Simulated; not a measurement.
System: AlCl3, charge 1, multiplicity 2. 
Structure (B3LYP-D3(BJ)/def2-TZVP minimum search):
```
Al
Cl 1 2.0802
Cl 1 2.0802 2 120.00
Cl 1 2.0802 2 120.00 3 180.00
```
Charge +1, spin multiplicity 2.

Total electronic energies in hartree. Correlated levels leave the core frozen unless marked. UHF or UKS for open shells. No spin-orbit coupling. Non-relativistic.  The program attaches cautions to a run behind CCSD/cc-pV(Q+d)Z: other roots.

The Hartree-Fock reference is unstable (checked in the largest basis), which strains HF and MP2. 

```
level                           program  energy (Eh)
-----------------------  --------------  -----------
SVWN5/def2-TZVPD                unnamed  -1617.40438
B97M-V/def2-TZVPD               unnamed  -1622.47077
PBE0/def2-QZVPP                 unnamed  -1622.35611
r2SCAN0-D4/def2-TZVPD   unnamed + dftd4  -1622.74431
HSE06/def2-TZVPD                unnamed  -1622.28122
LC-wPBE-D4/def2-TZVPD   unnamed + dftd4  -1622.38824
B2GP-PLYP-D4/def2-TZVPD  unnamed + dftd4  -1622.18031
CCSD/cc-pV(Q+d)Z                unnamed  -1621.02347
```

Totals of different functionals don't rank their quality; only differences between species are comparable.
